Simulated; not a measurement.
Zinc-blende CuBr, treated with r²SCAN (plane waves, PAW).

Total energies, extrapolated to zero smearing (they compare only within this program, potentials and cutoff; free atoms with spin allowed, lowest state found):

```
system                     energy (eV/atom)
-------------------------  ----------------
zinc-blende CuBr, relaxed        -4712.3793
free Cu atom                     -6627.3447
free Br atom                     -2791.5286
```

### Question
Work out the cohesive energy per atom.

### Answer
E_coh = [1 × (-6627.3447) + 1 × (-2791.5286)]/2 − (-4712.3793) = 2.94 eV/atom. The reference value is 2.88 ± 0.03 eV/atom (worked out here from tabulated enthalpies at 298 K, copied from a table, unchecked, brought to a static lattice with a Debye model, atoms in their spin–orbit ground levels; inputs from the CRC Handbook), not set against a level without spin–orbit coupling.

Spin–orbit coupling is left out; its size isn't shown.

The PAW data were made under PBE.
